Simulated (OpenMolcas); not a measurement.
# C2H3NO (SMILES C=CN=O), step by step

Aim: the energy (singlet C2H3NO, HF/ANO-RCC-VDZP), then the vertical excitations (singlet C2H3NO, CASSCF(2,2)/ANO-RCC-VDZP), then the vertical excitations (singlet C2H3NO, CASPT2(2,2)/ANO-RCC-VDZP), then a single-point energy (singlet C2H3NO, CASPT2(2,2)/ANO-RCC-VDZP) of C2H3NO. 

Program for the calculation: OpenMolcas 26.06.

## Step 1: The structure to begin with

C2H3NO has 7 atoms, charge 0, and is taken as a singlet. As SMILES, `C=CN=O`. Geometry: relaxed at PBE0-D4/def2-TZVP. This is one conformer, not always the lowest.

Bond lengths: C1–C2 1.328 Å, C2–N3 1.420 Å, N3–O4 1.204 Å, C1–H5 1.082 Å, C1–H6 1.084 Å, C2–H7 1.088 Å. Angles: C1–C2–N3 116.9°, C2–N3–O4 113.9°, C1–C2–H7 125.8°, N3–C2–H7 117.3°, C2–C1–H5 122.0°, C2–C1–H6 119.3°, H5–C1–H6 118.6°.

## Step 2: A single-point energy at HF/ANO-RCC-VDZP (DKH2, RICD fitting) (run 1)

The input, step1.inp:

```
* C2H3NO Hartree-Fock

&GATEWAY
 Coord
 7
 bohr
 C      0.15467408     1.88415143    -0.73096496
 C     -0.18018539    -0.19675828     0.63264251
 N      0.25826887    -2.53998088    -0.59885421
 O     -0.07515441    -4.35523290     0.73183424
 H     -0.13568234     3.75214571     0.05038010
 H      0.73697429     1.71846025    -2.68874012
 H     -0.75891401    -0.26278531     2.60370245
 Basis
 ANO-RCC-VDZP
 Group
 NoSym
 RICD

&SEWARD

&SCF
 PrOrbitals
 0
```

The run is started by

```sh
$ export MOLCAS_MEM=1860
$ pymolcas step1.inp > step1.log
```

Output:

```text
--- Start Module: gateway ---
[...]
--- Stop Module: gateway /rc=_RC_ALL_IS_WELL_ ---
--- Start Module: seward ---
[...]
      Basis functions           71
--- Stop Module: seward /rc=_RC_ALL_IS_WELL_ ---
[...]
--- Start Module: scf ---
[...]
       Convergence after  12 Iterations
[...]
::    Total SCF energy                               -206.8620147425
[...]
      Total spin, S                                     0.0000000000
[...]
      Total electronic charge=   30.000000
      Total            charge=   -0.000000
[...]
      Dipole Moment (debye):
      Origin of the operator (angstrom)=    0.0181   -0.7399    0.0195
                   X= -1.4554E-01               Y=  3.4816E+00               Z=  1.1290E-01           Total=  3.4865E+00
      Quadrupole Moment (debye*angstrom):
[...]
--- Stop Module: scf /rc=_RC_ALL_IS_WELL_ ---
[...]
```

Wall time 3.6 s (1 thread of Arm Neoverse V2, shared host); peak memory 0.079 GiB.

## Step 3: The excited states at CASSCF(2,2)/ANO-RCC-VDZP (DKH2, RICD fitting, 3 states averaged) (run 2)

The input, step2.input:

```
&gateway
  coord
  7
  bohr
  C      0.15467408     1.88415143    -0.73096496
  C     -0.18018539    -0.19675828     0.63264251
  N      0.25826887    -2.53998088    -0.59885421
  O     -0.07515441    -4.35523290     0.73183424
  H     -0.13568234     3.75214571     0.05038010
  H      0.73697429     1.71846025    -2.68874012
  H     -0.75891401    -0.26278531     2.60370245
  basis
  ANO-RCC-VDZP
  group
  NoSym
  ricd

&seward

&rasscf
  fileorb
  $CurrDir/step1.ScfOrb
  spin
  1
  nactel
  2 0 0
  inactive
  14
  ras2
  2
  ciroot
  3 3 1
  orblisting
  Nothing
```

The run is started by

```sh
$ export MOLCAS_MEM=1860
$ pymolcas step2.input > step2.log
```

Output:

```text
--- Start Module: gateway ---
[...]
--- Stop Module: gateway /rc=_RC_ALL_IS_WELL_ ---
--- Start Module: seward ---
[...]
      Basis functions           71
--- Stop Module: seward /rc=_RC_ALL_IS_WELL_ ---
[...]
      Number of active orbitals                  2
[...]
      Spin quantum number                      0.0
[...]
      Active orbitals                            2
[...]
      Number of CSFs                             3
[...]
      Number of root(s) required                 3
[...]
      Convergence after 32 iterations
[...]
      printout of CI-coefficients larger than  0.05 for root  1
      energy=    -206.856172
      conf/sym  11     Coeff  Weight
             1  20   0.69992 0.48988
             2  ud   0.69033 0.47655
             3  02   0.18322 0.03357
[...]
      Natural orbitals and occupation numbers for root  1
      sym 1:   1.975482   0.024518
      Natural orbitals and occupation numbers for root  2
      sym 1:   1.000022   0.999978
      Natural orbitals and occupation numbers for root  3
      sym 1:   0.024518   1.975482
      ************************************************************************************************************************
      *                                                    Final results                                                     *
[...]
::    RASSCF root number  1 Total energy:   -206.85617248
::    RASSCF root number  2 Total energy:   -206.78799564
::    RASSCF root number  3 Total energy:   -206.67139662
[...]
      Total electronic charge=   30.000000
      Total            charge=   -0.000000
[...]
      Dipole Moment (debye):
      Origin of the operator (angstrom)=    0.0181   -0.7399    0.0195
                   X= -2.3426E-01               Y=  8.3295E-01               Z=  7.0438E-01           Total=  1.1157E+00
      Quadrupole Moment (debye*angstrom):
[...]
```

It took 6.6 s on 1 thread of Arm Neoverse V2, shared host; peak memory 0.081 GiB.

The roots found:

```
excited state  energy (eV)
            1        1.855
            2        5.028
```

Run 3 isn't shown in full; the table further down has it.

## Step 4: The distorted shape: the energy at CASPT2(2,2)/ANO-RCC-VDZP (DKH2, RICD fitting, ipea shift 0.25 Eh, pt2 variant SS) (run 4)

The input, step4.inp:

```
&GATEWAY
Coord
7
angstrom
C        0.158401       1.005784      -0.647532
C       -0.018799      -0.095386       0.074058
N        0.213221      -1.335366      -0.577622
O        0.036781      -2.295956       0.126548
H        0.004751       1.994284      -0.234062
H        0.466541       0.918104      -1.683542
H       -0.401600      -0.139060       1.377820
Basis=ANO-RCC-VDZP
Group=NoSym
RICD
&SEWARD
&RASSCF
FileOrb=$CurrDir/step2.RasOrb
Spin=1
Nactel=2 0 0
Inactive=14
Ras2=2
OrbListing=Nothing
&CASPT2
Imaginary=0.2
&RASSI
NrOfJobIphs=1 all
IphNames
JOBMIX
EJob
```

The run is started by

```sh
$ export MOLCAS_MEM=1860
$ pymolcas step4.inp > step4.log
```

Output:

```text
--- Start Module: gateway ---
[...]
      Basis functions           71
[...]
      Number of active orbitals                  2
[...]
      Spin quantum number                      0.0
[...]
      Active orbitals                            2
[...]
      Number of CSFs                             3
[...]
      Number of root(s) required                 1
[...]
      Convergence after 34 iterations
[...]
      printout of CI-coefficients larger than  0.05 for root  1
      energy=    -206.871103
      conf/sym  11     Coeff  Weight
             1  20   0.97165 0.94411
             3  02  -0.23641 0.05589
      Natural orbitals and occupation numbers for root  1
      sym 1:   1.888218   0.111782
      ************************************************************************************************************************
      *                                                    Final results                                                     *
[...]
::    RASSCF root number  1 Total energy:   -206.87110322
[...]
      Total electronic charge=   30.000000
      Total            charge=   -0.000000
[...]
      Dipole Moment (debye):
      Origin of the operator (angstrom)=    0.0933   -0.7314   -0.2366
                   X= -1.5211E-01               Y=  2.7603E+00               Z=  2.1558E-01           Total=  2.7728E+00
      Quadrupole Moment (debye*angstrom):
[...]
      E2 (Variational):          -0.5759296003
      Total energy:            -207.4470328272
[...]
      Reference weight:           0.83872
[...]
::    CASPT2 Root  1     Total energy:   -207.44703283
[...]
::    RASSI State    1     Total energy:    -207.44703282724177
[...]
  SPIN-FREE ENERGIES:
  (Shifted by EMIN (a.u.) =       -207.4470328272)
 SF State       Relative EMIN(au)   Rel lowest level(eV)    D:o, cm**(-1)
     1             0.0000000000        0.0000000000              0.0000
[...]
```

Run time: 7.2 s. Hardware: 1 thread of Arm Neoverse V2, shared host; peak memory 0.081 GiB.

## Step 5: The series

```
run                                                                                                 level     task      active rule       partner  energy (Eh)  dipole moment (D) of the reference  wall time
  1                                                                  HF/ANO-RCC-VDZP (DKH2, RICD fitting)   energy                –          base  -206.862015                                3.49      3.6 s
  2                                      CASSCF(2,2)/ANO-RCC-VDZP (DKH2, RICD fitting, 3 states averaged)  excited  frontier window          base  -206.856172                                3.65      6.6 s
  3  CASPT2(2,2)/ANO-RCC-VDZP (DKH2, RICD fitting, ipea shift 0.25 Eh, pt2 variant MS, 3 states averaged)  excited  frontier window          base  -207.488548                                3.65      5.4 s
  4                     CASPT2(2,2)/ANO-RCC-VDZP (DKH2, RICD fitting, ipea shift 0.25 Eh, pt2 variant SS)   energy  frontier window  C2–H7 1.36 Å            –                                   –      7.2 s
```

## Step 6: Outcome

| quantity | value |
| --- | --- |
| run 3, CASPT2(2,2)/ANO-RCC-VDZP: energy of the lowest of 3 roots | -207.48855 Eh |
| run 3, CASPT2(2,2)/ANO-RCC-VDZP: dipole moment (CASSCF density) | 3.65 D |
| run 3, CASPT2(2,2)/ANO-RCC-VDZP: lowest excitation energy within this active space | 1.36 eV |

All runs together took 23 s, the longest 7.2 s. 1 of the 4 runs ended normally but are set aside, since settings or state are in doubt.
